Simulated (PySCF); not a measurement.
Donors bound to In(CH3)3. All species are isolated molecules in the gas phase. One relaxed conformer stands for each flexible species; it need not be the lowest. Strings in code marks are SMILES.

The S1 excitation (TDA) from two functionals at the same geometries (B3LYP-D3(BJ)/def2-SVP), both in PySCF: PBE-D3(BJ)/def2-TZVP and ωB97X-D3(BJ)/def2-TZVP. Excitations are Tamm–Dancoff values on a coarser integration grid. The basis has no diffuse functions, so Rydberg states are missing or too high.

| species | ωB97X-D3(BJ)/def2-TZVP (eV) |
|---|---|
| adduct with H2O | 5.92 |
| free base O(CH3)2 (`COC`) | 7.83 |
| adduct with pyridine | 5.61 |
| free base pyridine (`c1ccncc1`) | 5.24 |
| free base NCH (`N#C`) | 7.75 |
| free base CH3OH (`CO`) | 7.38 |

**Question.** What does PBE-D3(BJ)/def2-TZVP give for each?

**Answer.** 
- adduct with H2O: 4.31
- free base O(CH3)2 (`COC`): 6.46
- adduct with pyridine: 2.56
- free base pyridine (`c1ccncc1`): 4.35
- free base NCH (`N#C`): 8.05
- free base CH3OH (`CO`): 6.50
Over these rows, drawn at random from the members with no instability flagged (it was tested for open shells, ions and some series alone), PBE minus ωB97X-D3(BJ): mean -1.25 eV, from -3.05 eV to +0.30 eV.
